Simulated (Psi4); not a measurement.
H₂O₂, charge +1, sextet, planar trans geometry from GFN2-xTB, not relaxed for the sextet. The sextet is a highly excited spin state: the cation's ground state is a doublet.

The Psi4 input:
```
memory 2 GB

molecule mol {
1 6
O    -0.590657   -0.019005    0.259309
O     0.590657    0.019005   -0.259309
H    -1.289471   -0.034173   -0.463518
H     1.289471    0.034173    0.463518
}

set {
  basis def2-sv(p)
  reference uhf
}

energy('mp2')
print_variables()
```

Problem. Predict the MP2 correlation energy from MP2/def2-SV(P) in Psi4.

Solution. -0.2658 Eh

Problem. Give the SCF-reference <S^2> at the level MP2/def2-SV(P).

Solution. 8.772

These values belong to the state on which the SCF converged, which isn't shown to be the lowest sextet.
